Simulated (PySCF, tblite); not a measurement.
# C₅H₅O+: changes of charge, part 4 of 4

tblite 0.8.0 and PySCF 2.14.0. Atoms count from 0.

### Step 35. Single point (C5H5O radical, [CH]1C=COC=C1): PBE0-D3(BJ)/pcseg-1

Geometry: PBE0-D3(BJ)/def2-SVP.

What the job is given:

```
{"job": {"kind": "sp", "xc": "PBE0", "basis": "pcseg-1", "d3": "d3bj", "grid": 2}, "charge": 0, "multiplicity": 2}
C     -0.394958     1.162347     0.032509
C     -1.290014     0.063116     0.027410
C     -0.817667    -1.211652    -0.020778
O      0.515308    -1.501915    -0.067707
C      1.391724    -0.455394    -0.060709
C      0.985119     0.841900    -0.013747
H     -0.746822     2.192191     0.070707
H     -2.371623     0.209346     0.061935
H     -1.430111    -2.112593    -0.028333
H      2.427261    -0.791819    -0.098121
H      1.750564     1.620773    -0.012527
```

The log of the run:

```text
final grid: 94112 points
cycle   1  E = -268.3035657558  dE = -1.564e-03  |g| = 2.485e-01  |ddm| = 5.502e-01
cycle   2  E = -268.2948074249  dE =  8.758e-03  |g| = 2.954e-01  |ddm| = 5.051e-01
cycle   3  E = -268.3333168889  dE = -3.851e-02  |g| = 5.138e-02  |ddm| = 2.729e-01
cycle   4  E = -268.3345272590  dE = -1.210e-03  |g| = 9.760e-03  |ddm| = 5.210e-02
cycle   5  E = -268.3346212718  dE = -9.401e-05  |g| = 6.718e-03  |ddm| = 1.879e-02
cycle   6  E = -268.3346855072  dE = -6.424e-05  |g| = 2.895e-03  |ddm| = 1.497e-02
cycle   7  E = -268.3347048912  dE = -1.938e-05  |g| = 1.414e-03  |ddm| = 1.026e-02
cycle   8  E = -268.3347075184  dE = -2.627e-06  |g| = 5.271e-04  |ddm| = 3.559e-03
cycle   9  E = -268.3347079443  dE = -4.259e-07  |g| = 1.496e-04  |ddm| = 1.456e-03
cycle  10  E = -268.3347080015  dE = -5.722e-08  |g| = 2.510e-05  |ddm| = 6.797e-04
cycle  11  E = -268.3347080031  dE = -1.637e-09  |g| = 1.233e-05  |ddm| = 1.137e-04
converged SCF energy = -268.3347080031
```

Run time: 6.2 s. Hardware: 1 thread of Arm Neoverse V1, shared host.

### Step 36. Changes of charge: PBE0-D3(BJ)/pcseg-1

This step combines the energies above: geometries from PBE0-D3(BJ)/def2-SVP, zero-point and thermal terms from PBE0-D3(BJ)/def2-SVP.

What the job is given:

```
{"job": {"kind": "rx", "dirs": [-1], "geom": {"xc": "PBE0", "basis": "def2-SVP", "d3": "d3bj", "grid": 1}, "hess": 1, "level": {"xc": "PBE0", "basis": "pcseg-1", "d3": "d3bj"}}, "charge": 1, "multiplicity": 1}
C     -0.388629     1.124747     0.043707
C     -1.299727     0.063299     0.035134
C     -0.801190    -1.217146    -0.021821
O      0.498730    -1.434354    -0.067560
C      1.384616    -0.457735    -0.061398
C      0.983393     0.856537    -0.006104
H     -0.746385     2.157157     0.089310
H     -2.379019     0.222295     0.072428
H     -1.386730    -2.139175    -0.035298
H      2.414821    -0.818303    -0.104146
H      1.732237     1.650710    -0.001606
```

Output (the driver's rows laid out field by field):

```text
ionisation and electron attachment, PBE0-D3(BJ)/pcseg-1 // PBE0-D3(BJ)/def2-SVP

row 1
  change                  reduction
  charge                  0
  multiplicity            2
  vertical_ev             6.058
  vertical_s2             0.784
  formula                 C5H5O
  smiles                  [CH]1C=COC=C1
  kept                    yes
  pieces                  1
  point_group             C2v
  adiabatic_electronic_ev 6.2442
  adiabatic_ev            6.3438
  free_energy_ev          6.3694
  s2                      0.784
  bonds_moved             3 4 1.319 1.365; 2 3 1.319 1.365; 0 1 1.399 1.418; 0 5 1.399 1.418
  spin_on                 0 C 0.522; 4 C 0.299; 2 C 0.299; 3 O 0.189
  charge_moved            0 C -0.197; 3 O -0.15; 4 C -0.138; 2 C -0.138
  vertical_back_ev        6.3775
  relaxation_parent_ev    0.1333
  relaxation_ion_ev       0.1862
  reorganisation_ev       0.3195
```

It took 18 s on 1 thread of Arm Neoverse V1, shared host.

Energy taken up on oxidation, or given off on reduction (eV; adiabatic with zero-point energy):

```
                    change        product  vertical  adiabatic  free energy  reorganisation  ⟨S²⟩
reduction (multiplicity 2)  [CH]1C=COC=C1      6.06       6.34         6.37            0.32  0.78
```

On reduction to multiplicity 2 charge changes most on C0 (-0.20 e), O3 (-0.15 e), C4 (-0.14 e); the spin sits on C0 (0.52), C4 (0.30), C2 (0.30); the bond O3–C4 goes from 1.319 to 1.365 Å.

### Step 37. Single point (C5H5O+): PBE0-D3(BJ)/6-31G

Geometry: PBE0-D3(BJ)/def2-SVP.

Settings changed since step 36:

```diff
@@ -1,2 +1,2 @@
-{"job": {"kind": "rx", "dirs": [-1], "geom": {"xc": "PBE0", "basis": "def2-SVP", "d3": "d3bj", "grid": 1}, "hess": 1, "level": {"xc": "PBE0", "basis": "pcseg-1", "d3": "d3bj"}}, "charge": 1, "multiplicity": 1}
+{"job": {"kind": "sp", "xc": "PBE0", "basis": "6-31G", "d3": "d3bj", "grid": 2}, "charge": 1, "multiplicity": 1}
 C     -0.388629     1.124747     0.043707
```

The log of the run:

```text
coarse grid: 9616 points
cycle   1  E = -268.1065431388  dE =  1.477e+00  |g| = 3.514e-01  |ddm| = 3.307e+00
cycle   2  E = -268.0851678985  dE =  2.138e-02  |g| = 4.866e-01  |ddm| = 7.795e-01
cycle   3  E = -268.1406682439  dE = -5.550e-02  |g| = 3.376e-02  |ddm| = 3.867e-01
cycle   4  E = -268.1408042371  dE = -1.360e-04  |g| = 2.517e-02  |ddm| = 5.866e-02
cycle   5  E = -268.1409717706  dE = -1.675e-04  |g| = 6.554e-03  |ddm| = 2.726e-02
cycle   6  E = -268.1409810936  dE = -9.323e-06  |g| = 2.237e-03  |ddm| = 7.575e-03
final grid: 94112 points
cycle   7  E = -268.0866155893  dE = -1.463e-05  |g| = 6.376e-03  |ddm| = 1.926e-02
cycle   8  E = -268.0866114343  dE =  4.155e-06  |g| = 8.164e-03  |ddm| = 1.163e-02
cycle   9  E = -268.0866255169  dE = -1.408e-05  |g| = 1.408e-03  |ddm| = 6.305e-03
cycle  10  E = -268.0866259277  dE = -4.109e-07  |g| = 2.302e-04  |ddm| = 1.289e-03
cycle  11  E = -268.0866259412  dE = -1.350e-08  |g| = 7.408e-05  |ddm| = 2.977e-04
cycle  12  E = -268.0866259428  dE = -1.522e-09  |g| = 1.623e-05  |ddm| = 9.709e-05
converged SCF energy = -268.0866259428
```

Run time: 1.7 s. Hardware: 1 thread of Arm Neoverse V1, shared host.

### Step 38. Single point (C5H5O radical): PBE0-D3(BJ)/6-31G

Geometry: PBE0-D3(BJ)/def2-SVP, that of another charge or spin state.

Settings changed since step 37:

```diff
@@ -1,2 +1,2 @@
-{"job": {"kind": "sp", "xc": "PBE0", "basis": "6-31G", "d3": "d3bj", "grid": 2}, "charge": 1, "multiplicity": 1}
+{"job": {"kind": "sp", "xc": "PBE0", "basis": "6-31G", "d3": "d3bj", "grid": 2}, "charge": 0, "multiplicity": 2}
 C     -0.388629     1.124747     0.043707
```

The log of the run:

```text
final grid: 94112 points
cycle   1  E = -268.2722044574  dE = -3.626e-03  |g| = 2.391e-01  |ddm| = 6.000e-01
cycle   2  E = -268.2588178129  dE =  1.339e-02  |g| = 3.049e-01  |ddm| = 5.464e-01
cycle   3  E = -268.2992332746  dE = -4.042e-02  |g| = 6.287e-02  |ddm| = 3.193e-01
cycle   4  E = -268.3013279339  dE = -2.095e-03  |g| = 1.058e-02  |ddm| = 7.614e-02
cycle   5  E = -268.3014430722  dE = -1.151e-04  |g| = 5.919e-03  |ddm| = 1.839e-02
cycle   6  E = -268.3015258412  dE = -8.277e-05  |g| = 2.234e-03  |ddm| = 1.881e-02
cycle   7  E = -268.3015421986  dE = -1.636e-05  |g| = 1.654e-03  |ddm| = 9.930e-03
cycle   8  E = -268.3015452626  dE = -3.064e-06  |g| = 2.709e-04  |ddm| = 4.124e-03
cycle   9  E = -268.3015454458  dE = -1.831e-07  |g| = 4.723e-05  |ddm| = 1.183e-03
cycle  10  E = -268.3015454510  dE = -5.232e-09  |g| = 1.486e-05  |ddm| = 2.016e-04
converged SCF energy = -268.3015454510
```

It took 3.2 s on 1 thread of Arm Neoverse V1, shared host.

### Step 39. Single point (C₅H₅O+): PBE0-D3(BJ)/6-31G

Geometry: PBE0-D3(BJ)/def2-SVP, that of another charge or spin state.

What the job is given:

```
{"job": {"kind": "sp", "xc": "PBE0", "basis": "6-31G", "d3": "d3bj", "grid": 2}, "charge": 1, "multiplicity": 1}
C     -0.394958     1.162347     0.032509
C     -1.290014     0.063116     0.027410
C     -0.817667    -1.211652    -0.020778
O      0.515308    -1.501915    -0.067707
C      1.391724    -0.455394    -0.060709
C      0.985119     0.841900    -0.013747
H     -0.746822     2.192191     0.070707
H     -2.371623     0.209346     0.061935
H     -1.430111    -2.112593    -0.028333
H      2.427261    -0.791819    -0.098121
H      1.750564     1.620773    -0.012527
```

The log of the run:

```text
coarse grid: 9616 points
cycle   1  E = -268.1034836924  dE =  1.336e+00  |g| = 3.572e-01  |ddm| = 3.284e+00
cycle   2  E = -268.0777994479  dE =  2.568e-02  |g| = 5.236e-01  |ddm| = 8.174e-01
cycle   3  E = -268.1381601540  dE = -6.036e-02  |g| = 5.220e-02  |ddm| = 3.853e-01
cycle   4  E = -268.1383700061  dE = -2.099e-04  |g| = 4.026e-02  |ddm| = 7.253e-02
cycle   5  E = -268.1387081471  dE = -3.381e-04  |g| = 1.111e-02  |ddm| = 4.369e-02
cycle   6  E = -268.1387424871  dE = -3.434e-05  |g| = 2.539e-03  |ddm| = 1.319e-02
cycle   7  E = -268.1387440920  dE = -1.605e-06  |g| = 6.380e-04  |ddm| = 2.681e-03
final grid: 94112 points
cycle   8  E = -268.0855295339  dE = -4.908e-06  |g| = 1.017e-02  |ddm| = 1.944e-02
cycle   9  E = -268.0854857435  dE =  4.379e-05  |g| = 1.815e-02  |ddm| = 2.085e-02
cycle  10  E = -268.0855509726  dE = -6.523e-05  |g| = 1.966e-03  |ddm| = 1.430e-02
cycle  11  E = -268.0855519842  dE = -1.012e-06  |g| = 4.405e-04  |ddm| = 2.296e-03
cycle  12  E = -268.0855520400  dE = -5.571e-08  |g| = 4.404e-05  |ddm| = 4.718e-04
cycle  13  E = -268.0855520406  dE = -6.164e-10  |g| = 8.733e-06  |ddm| = 6.965e-05
converged SCF energy = -268.0855520406
```

Wall time 1.5 s (1 thread of Arm Neoverse V1, shared host).

### Step 40. Single point (C₅H₅O radical, [CH]1C=COC=C1): PBE0-D3(BJ)/6-31G

Geometry: PBE0-D3(BJ)/def2-SVP.

Settings changed since step 39:

```diff
@@ -1,2 +1,2 @@
-{"job": {"kind": "sp", "xc": "PBE0", "basis": "6-31G", "d3": "d3bj", "grid": 2}, "charge": 1, "multiplicity": 1}
+{"job": {"kind": "sp", "xc": "PBE0", "basis": "6-31G", "d3": "d3bj", "grid": 2}, "charge": 0, "multiplicity": 2}
 C     -0.394958     1.162347     0.032509
```

The log of the run:

```text
final grid: 94112 points
cycle   1  E = -268.2847322437  dE = -5.552e-03  |g| = 2.288e-01  |ddm| = 5.882e-01
cycle   2  E = -268.2757724916  dE =  8.960e-03  |g| = 2.816e-01  |ddm| = 5.022e-01
cycle   3  E = -268.3098639443  dE = -3.409e-02  |g| = 6.041e-02  |ddm| = 2.836e-01
cycle   4  E = -268.3116956230  dE = -1.832e-03  |g| = 1.036e-02  |ddm| = 6.925e-02
cycle   5  E = -268.3118024851  dE = -1.069e-04  |g| = 5.990e-03  |ddm| = 1.823e-02
cycle   6  E = -268.3118844403  dE = -8.196e-05  |g| = 2.431e-03  |ddm| = 1.903e-02
cycle   7  E = -268.3118974164  dE = -1.298e-05  |g| = 1.646e-03  |ddm| = 7.886e-03
cycle   8  E = -268.3119008711  dE = -3.455e-06  |g| = 2.648e-04  |ddm| = 4.407e-03
cycle   9  E = -268.3119010726  dE = -2.015e-07  |g| = 4.858e-05  |ddm| = 1.245e-03
cycle  10  E = -268.3119010786  dE = -6.031e-09  |g| = 1.451e-05  |ddm| = 2.032e-04
converged SCF energy = -268.3119010786
```

It took 3.1 s on 1 thread of Arm Neoverse V1, shared host.

### Step 41. Changes of charge: PBE0-D3(BJ)/6-31G

This step combines the energies above: geometries from PBE0-D3(BJ)/def2-SVP, zero-point and thermal terms from PBE0-D3(BJ)/def2-SVP.

What the job is given:

```
{"job": {"kind": "rx", "dirs": [-1], "geom": {"xc": "PBE0", "basis": "def2-SVP", "d3": "d3bj", "grid": 1}, "hess": 1, "level": {"xc": "PBE0", "basis": "6-31G", "d3": "d3bj"}}, "charge": 1, "multiplicity": 1}
C     -0.388629     1.124747     0.043707
C     -1.299727     0.063299     0.035134
C     -0.801190    -1.217146    -0.021821
O      0.498730    -1.434354    -0.067560
C      1.384616    -0.457735    -0.061398
C      0.983393     0.856537    -0.006104
H     -0.746385     2.157157     0.089310
H     -2.379019     0.222295     0.072428
H     -1.386730    -2.139175    -0.035298
H      2.414821    -0.818303    -0.104146
H      1.732237     1.650710    -0.001606
```

Output (the driver's rows laid out field by field):

```text
ionisation and electron attachment, PBE0-D3(BJ)/6-31G // PBE0-D3(BJ)/def2-SVP

row 1
  change                  reduction
  charge                  0
  multiplicity            2
  vertical_ev             5.8483
  vertical_s2             0.788
  formula                 C5H5O
  smiles                  [CH]1C=COC=C1
  kept                    yes
  pieces                  1
  point_group             C2v
  adiabatic_electronic_ev 6.13
  adiabatic_ev            6.2296
  free_energy_ev          6.2552
  s2                      0.787
  bonds_moved             3 4 1.319 1.365; 2 3 1.319 1.365; 0 1 1.399 1.418; 0 5 1.399 1.418
  spin_on                 0 C 0.522; 4 C 0.308; 2 C 0.308; 3 O 0.198
  charge_moved            0 C -0.182; 3 O -0.15; 4 C -0.133; 2 C -0.133
  vertical_back_ev        6.1593
  relaxation_parent_ev    0.0292
  relaxation_ion_ev       0.2818
  reorganisation_ev       0.311
```

Wall time 9.6 s (1 thread of Arm Neoverse V1, shared host).

Energy taken up on oxidation, or given off on reduction (eV; adiabatic with zero-point energy):

```
                    change        product  vertical  adiabatic  free energy  reorganisation  ⟨S²⟩
reduction (multiplicity 2)  [CH]1C=COC=C1      5.85       6.23         6.26            0.31  0.79
```

On reduction to multiplicity 2 charge changes most on C0 (-0.18 e), O3 (-0.15 e), C4 (-0.13 e); the spin sits on C0 (0.52), C4 (0.31), C2 (0.31); the bond O3–C4 goes from 1.319 to 1.365 Å.

### Step 42. Outcome

What follows sums up all 4 parts.

| quantity | value |
| --- | --- |
| strongest single infrared mode (GFN2-xTB) | 1548 cm⁻¹, 105 km/mol |
| zero-point energy (GFN2-xTB) | 53.2 kcal/mol |
| point group | C2v |
| rotational constants (main isotopes) | 5.95, 5.84, 2.95 GHz |
| energy given off on adding an electron (PBE0-D3(BJ)/ma-def2-TZVP) | vertical 5.99 eV, adiabatic 6.25 eV |
| energy given off on adding an electron (PBE0-D3(BJ)/cc-pVTZ) | vertical 5.94 eV, adiabatic 6.21 eV |
| energy given off on adding an electron (PBE0-D3(BJ)/def2-SV(P)) | vertical 5.98 eV, adiabatic 6.24 eV |
| energy given off on adding an electron (PBE0-D3(BJ)/def2-SVP) | vertical 5.98 eV, adiabatic 6.24 eV |
| energy given off on adding an electron (PBE0-D3(BJ)/pcseg-1) | vertical 6.06 eV, adiabatic 6.34 eV |
| energy given off on adding an electron (PBE0-D3(BJ)/6-31G) | vertical 5.85 eV, adiabatic 6.23 eV |

What this shows: All 27 modes are real, so the xTB geometry is a minimum. The strongest single mode, at 1548 cm⁻¹, is spread over several atoms, C1, C5, C4, C2 among them. Unscaled tight-binding wavenumbers are off by several per cent, some by more. Its intensities can rank the bands wrongly. The optimisation took 3 steps and gained 0.031 eV; among the close pairs (by a distance rule), C5–H10 changed most, from 1.079 to 1.092 Å (PBE0/def2-SVP). At PBE0-D3(BJ)/ma-def2-TZVP, relaxation with the zero-point term after reduction moves the energy given off from 5.99 eV (vertical) to 6.25 eV (adiabatic, with zero-point energy).
